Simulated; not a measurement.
We consider K₃Sb (P6₃/mmc, No. 194), described by dielectric-dependent PBEsol hybrid (plane waves, PAW).

Settings: plane-wave cutoff 460 eV, 6×6×2 k mesh (along the axes of the cell as run), Fermi–Dirac smearing 0.01 eV, scalar-relativistic PAW data made under PBE.

Cell (relaxed with PBEsol):

K3Sb is modelled in the hexagonal space group P6₃/mmc (No. 194), Pearson symbol hP8. Conventional cell: a = b = 6.016 Å, c = 10.677 Å, α = β = 90.00°, γ = 120.00°. K1 on 4f has 1 Sb at 3.541 Å and 3 Sb at 3.910 Å (tetrahedral). K2 on 2b is surrounded by 3 Sb at 3.473 Å (trigonal planar). Sb on 2c has 5 K at 3.473–3.541 Å and 6 K at 3.910 Å. (Neighbours: up to the widest gap in distance over summed covalent radii, below 1.35, at either atom; cation-cation and far metal-metal contacts left out.)

Problem. What does this level give for the band gap and smallest direct gap on the k points sampled?

Solution. 
band gap: 0.99 eV
smallest direct gap on the k points sampled: 1.00 eV

Spin–orbit coupling is not included; with these elements it can move the gap by several tenths of an eV or more.

Static lattice: no zero-point or thermal effects.

The program is a first-principles code.
